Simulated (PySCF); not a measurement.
HBe, charge +3, singlet, at a GFN2-xTB geometry of the parent state (such geometries of metal compounds can be far from the true shape) (a state made from the parent by changing its charge).

The PySCF input:
```python
from pyscf import gto, scf, dft

mol = gto.M(
    atom='''
Be   -0.00000000   -0.00000000   -0.27954705
H     0.00000000    0.00000000    1.11818818
''',
    basis='def2-tzvp',
    charge=3,
    verbose=4,
)

mf = dft.RKS(mol)
mf.xc = 'lda,vwn'
mf.kernel()
mf.analyze()
```

Problem. Estimate the nuclear repulsion energy that SVWN5/def2-TZVP (PySCF) returns for this input.

Solution. 1.5144 Eh

Problem. Give the HOMO energy at the level SVWN5/def2-TZVP.

Solution. -141.00 eV

Problem. What is the computed number of basis functions (SVWN5/def2-TZVP)?

Solution. 25

Problem. Predict the HOMO-LUMO gap from SVWN5/def2-TZVP.

Solution. 104.15 eV

Problem. Predict the total energy from SVWN5/def2-TZVP.

Solution. -12.6872 Eh
